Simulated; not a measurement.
Input file:

```yaml
crystal:
  periodic: [false, false, false]
  atoms:
    - {symbol: C, position_ang: [0.050000, 0.300000, -0.351200]}
    - {symbol: C, position_ang: [0.000000, 0.000000, -0.401200]}
    - {symbol: Ge, position_ang: [0.000000, 0.000000, -2.301300]}
    - {symbol: H, position_ang: [0.000000, 0.000000, 1.884500]}
basis:
  gaussian: {orbitals: cc-pVDZ}
total_charge: 1
magnetization: {spin_polarized: false, initial_magnetization: 2}
correlation: {active_space: {ras: {orbitals: [10, 2, 37], electrons: 22, max_holes: 2, max_particles: 2}, fixed_orbitals: true}}
```

```sh
$ dft run in.yaml --threads 1 --pin off --events-out ev --progress --plain --max-ram 2393MiB
```

(1) How does this run end?

## Answers

(1) Converged. The input was made wrong on purpose (atoms on top of each other), so the run isn't a sound calculation of what was asked.
```
638 factors; integrals over basis functions are off by at most 5.5e-4 eV
mean field evaluation 1: about -58105.4779 eV, gradient 3.9e1 eV
mean field evaluation 2: about -58106.0864 eV, gradient 3.8e1 eV
mean field evaluation 4: about -58112.1686 eV, gradient 1.6e0 eV
mean field evaluation 8: about -58112.1892 eV, gradient 3.1e-1 eV
mean field evaluation 16: about -58110.9975 eV, gradient 4.9e0 eV
mean field evaluation 32: about -58112.1881 eV, gradient 2.1e-1 eV
a density is far from that of the atoms, so the factors are made again for it
658 factors; integrals over basis functions are off by at most 5.2e-4 eV
mean field evaluation 64: about -58106.0865 eV, gradient 3.8e1 eV
mean field evaluation 96: about -58111.7208 eV, gradient 2.0e0 eV
mean field -58112.19162378 eV, -2135.5836523156 hartree, gradient 1.5e-6 eV, S^2 2.000000; 7 other end points of the search recorded, 0 dependent functions left out
reference -58112.19162378 eV, -2135.5836523156 hartree; 23, 21 occupied and 37, 39 virtual orbitals, 658 factors
state -58117.30787416 eV, -2135.7716710492 hartree
Total energy: -58117.30787416 eV, -2135.7716710492 hartree
```

Time and hardware: the calculation behind this (4 atoms in its input) took 36 s (wall time) on one thread of Arm Neoverse V1. The host was shared with other jobs. The program was a development build.
